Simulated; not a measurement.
Molecule: C₆H₁₁, net charge 0, doublet state. It need not be the lowest isomer of its formula. SMILES: CC1C[CH]CC1
Coordinates optimised at B3LYP-D3(BJ)/def2-TZVP:
```xyz
17

C      2.0217    -0.7925     0.1176
C      0.5790    -0.4066     0.4058
C     -0.4541    -1.0067    -0.5721
C     -1.6042    -0.0592    -0.5121
C     -1.2343     1.2031     0.1964
C      0.2960     1.1029     0.3329
H      2.3167    -0.4620    -0.8820
H      2.7067    -0.3364     0.8358
H      2.1617    -1.8748     0.1658
H      0.3170    -0.7479     1.4139
H     -0.0219    -1.0497    -1.5856
H     -0.7229    -2.0381    -0.3207
H     -2.5818    -0.2588    -0.9277
H     -1.5571     2.1063    -0.3314
H     -1.7054     1.2549     1.1902
H      0.7733     1.5139    -0.5624
H      0.6893     1.6469     1.1928
```
Charge 0, spin multiplicity 2.


Quantity: enthalpy of formation at 298 K (from the atomisation energy, B3LYP-D3(BJ)/def2-TZVP harmonic zero-point and thermal terms from the program, and the atoms' enthalpies of formation in the G2/97 table; no spin-orbit terms, and no core term in the frozen-core levels), in kJ/mol. Cores are frozen in the correlated levels unless marked. UHF or UKS for open shells. No spin-orbit coupling. Non-relativistic. The coupled-cluster limit lacks core correlation, which all-electron functionals hold. Basis-set limits of correlation are two-point, X^-3; Hartree-Fock from the larger set. The bracket is a focal-point correction in the basis named.

```csv
level,program,enthalpy of formation at 298 K (kJ/mol)
HF/6-31G,unnamed code,1935.7
BLYP-D4/def2-TZVPD,unnamed code + dftd4,127.7
B97M-V/def2-TZVPD,unnamed code,78.0
BHLYP-D3(BJ)/def2-TZVPD,unnamed code + dftd3,219.8
r2SCAN0/def2-TZVPD,unnamed code,114.7
HSE06/def2-TZVPD,unnamed code,27.1
CAM-B3LYP-D3(BJ)/def2-TZVPD,unnamed code + dftd3,53.4
B2PLYP/def2-TZVPD,unnamed code,173.1
MP2/6-31G,unnamed code,935.9
RI-MP2/cc-pVQZ,unnamed code,75.6
SCS-MP2/cc-pVDZ,unnamed code,515.5
CCSD/STO-3G,unnamed code,-274.0
CCSD/6-31G*,unnamed code,681.4
CCSD(T)/6-31G,unnamed code,933.5
"RI-MP2/CBS(cc-pVTZ,cc-pVQZ)+[CCSD(T)-MP2]/cc-pVTZ",unnamed code,89.9
```
